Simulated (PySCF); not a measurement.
# SVWN5/STO-3G run of [NO2]− (SMILES O=N[O-])

What is the vertical ionisation energy of [NO2]− at SVWN5/STO-3G? Input form: a Python script.

The results are computed with PySCF 2.14.0.

16 further runs of the same task are left out: 7 that didn't finish, 9 set aside as unsound or not needed.

### 1 Starting point

[NO2]− has 3 atoms, charge -1, and is taken as a singlet. SMILES: `O=N[O-]`. The coordinates come from a GFN2-xTB relaxation.

Bond lengths: O1–N2 1.272 Å, N2–O3 1.272 Å. Angles: O1–N2–O3 117.3°.

### 2 A single-point energy at SVWN5/STO-3G

File start.xyz:

```xyz
3
NO2
O      0.332300     1.015250     0.295330
N      0.330220    -0.248730     0.154080
O     -0.662520    -0.766520    -0.449410
```

File input.py:

```python
# nitrite
from pyscf import gto, dft

mol = gto.M(
    atom='start.xyz',
    max_memory=1860,
    charge=-1,
    verbose=3,
    basis='sto-3g',
    spin=0,
)

mf = dft.RKS(mol, xc='svwn')
mf.grids.level = 5
mf.conv_tol = 1e-10
mf.kernel()
if not mf.converged:
    mf = mf.newton().run(mf.mo_coeff, mf.mo_occ)

e_tot = mf.e_tot
print('Final energy', e_tot)
```

Run with:

```sh
OMP_NUM_THREADS=1 python input.py
```

Output:

```text
converged SCF energy = -200.636618031754
Final energy -200.63661803175432
```

It took 1.2 s on 1 thread of Arm Neoverse V2, shared host; peak memory 0.13 GiB.

### 3 Doublet neutral NO2 at the same level

Edit start.xyz of step 2 so:

```diff
@@ -1,3 +1,3 @@
 3
-NO2
+
 O      0.332300     1.015250     0.295330
```

File calc.py:

```python
from pyscf import gto, dft

molecule = gto.M(
    atom='start.xyz',
    charge=0,
    basis='sto-3g',
    spin=1,
    max_memory=1860,
    verbose=3,
)

calc0 = dft.UKS(molecule, xc='svwn')
calc0.grids.level = 5
calc0.conv_tol = 1e-10
calc0.kernel()
if not calc0.converged:
    calc0 = calc0.newton().run(calc0.mo_coeff, calc0.mo_occ)

e_tot = calc0.e_tot
print(f'total energy: {e_tot:.8f} hartree')
```

Run with:

```sh
OMP_NUM_THREADS=1 python calc.py
```

Output:

```text
converged SCF energy = -200.778604892096  <S^2> = 0.75063916  2S+1 = 2.0006391
total energy: -200.77860489 hartree
```

Run time: 1.8 s. Hardware: 1 thread of Arm Neoverse V2, shared host; peak memory 0.13 GiB.

### 4 What came out

At SVWN5/STO-3G:

```
                                                             quantity          value
                                         singlet [NO2]−: total energy  -200.63662 Eh
                                          singlet [NO2]−: HOMO energy       10.13 eV
                                          singlet [NO2]−: LUMO energy       12.13 eV
singlet [NO2]−: HOMO–LUMO gap (to an unbound level, set by the basis)        1.99 eV
                                    doublet neutral NO2: total energy  -200.77860 Eh
                                   doublet neutral NO2: dipole moment         0.05 D
              doublet neutral NO2: HOMO energy (highest over α and β)       -3.52 eV
               doublet neutral NO2: LUMO energy (lowest over α and β)       -2.37 eV
                                            doublet neutral NO2: ⟨S²⟩          0.751
                  vertical detachment energy (to the doublet neutral)      -3.864 eV
```

What this shows: The species is unbound against losing an electron at this level, by 3.86 eV (−89 kcal/mol); missing correlation or diffuse functions can give that sign where the real anion is bound. In a minimal basis such a difference can be off by several eV, whatever the method. Mulliken charges (singlet [NO2]−) run from -0.39 on O3 to -0.22 on N2; they depend strongly on the basis. 
